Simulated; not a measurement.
Two isomers of C5H8: A = `C=CC1CC1`, B = `CC#CCC`.

Isolated molecules relaxed with PBE0-D4/def2-TZVP; ΔE leaves out vibrations. CBS: MP2 limit from def2 TZ/QZ plus the TZ coupled-cluster correction, frozen cores. DFT in def2-TZVPP. B3LYP here is the variant with VWN-RPA as its local correlation; programs differ in this. Each species was taken in one conformer, which may not be the lowest.

A:

Z-matrix (Å, degrees):
```
C
C 1 1.467
C 1 1.507 2 119.4
C 1 1.507 2 119.4 3 -69.2
H 1 1.085 2 115.1 3 145.4
C 2 1.327 1 125.2 3 -145.5
H 2 1.090 1 115.6 3 34.5
H 3 1.083 1 117.6 2 142.4
H 3 1.083 1 117.2 2 -0.2
H 4 1.083 1 117.2 2 0.2
H 4 1.083 1 117.6 2 -142.4
H 6 1.083 2 121.5 1 -180.0
H 6 1.085 2 121.4 1 0.0
```

B:

```xyz
13

C     1.818    1.659   -1.203
C     0.796    0.717   -0.785
C    -0.052   -0.064   -0.444
C    -1.072   -1.003   -0.002
C    -1.201   -1.071    1.517
H     2.644    1.147   -1.703
H     2.228    2.199   -0.346
H     1.411    2.397   -1.899
H    -2.034   -0.720   -0.443
H    -0.839   -1.998   -0.398
H    -0.259   -1.382    1.972
H    -1.465   -0.095    1.927
H    -1.975   -1.786    1.805
```

Question: Which is lower in electronic energy at CCSD(T)/CBS, and by how much? (An estimate is asked.)

Answer: The calculation gave: A, by 0.8 kcal/mol.

Question: Give E(B) − E(A) in kcal/mol with CCSD/def2-TZVPP, LDA (SPW92), MP2/def2-TZVPP, CCSD(T)/def2-TZVPP, BLYP-D4, B3LYP-D4, CCSD(T)/def2-SVP. (An estimate is asked.)

Answer: Computed: CCSD/def2-TZVPP 0.9, LDA (SPW92) 7.0, MP2/def2-TZVPP 0.5, CCSD(T)/def2-TZVPP 1.2, BLYP-D4 -0.8, B3LYP-D4 0.3, CCSD(T)/def2-SVP 1.7. The order is the other way round with BLYP-D4.

Question: Does the order hold for the free energy at 298.15 K (harmonic terms from PBE0-D4)? (An estimate is asked.)

Answer: The calculation gave: No: G(B) − G(A) = -2.0 kcal/mol, for one conformer each. Modes under 60 cm⁻¹, often nearly free rotors, make the harmonic entropy too high.

Largest T1 diagnostic: 0.010.

At CCSD(T), def2-SVP lies +0.9 kcal/mol from the extrapolated value and def2-TZVPP +0.4 kcal/mol. From BLYP to BHLYP (50 % exact exchange), in def2-TZVPP and without D4, E(B) − E(A) moves by +2.6 kcal/mol.

Wall-clock times of runs on species here (13 atoms): BLYP-D4/def2-TZVPP single point (2 runs), 1.8 to 2.4 s each; PBE0-D4/def2-TZVPP single point (2 runs), 2.1 to 2.8 s each; B3LYP-D4/def2-TZVPP single point (2 runs), 3.5 to 5 s each; PBE0-D4/def2-TZVP relaxation (2 runs), 17 to 24 s each; CCSD(T)/def2-TZVPP single point (2 runs), 96 s to 1.7 min each; PBE0-D4/def2-TZVP vibrational analysis (2 runs), 2.7 to 3 min each. They ran on 4 threads of Intel Xeon Platinum 8259CL or Intel Xeon Platinum 8488C. The hosts were shared, so the times are rough. The program was a development build.
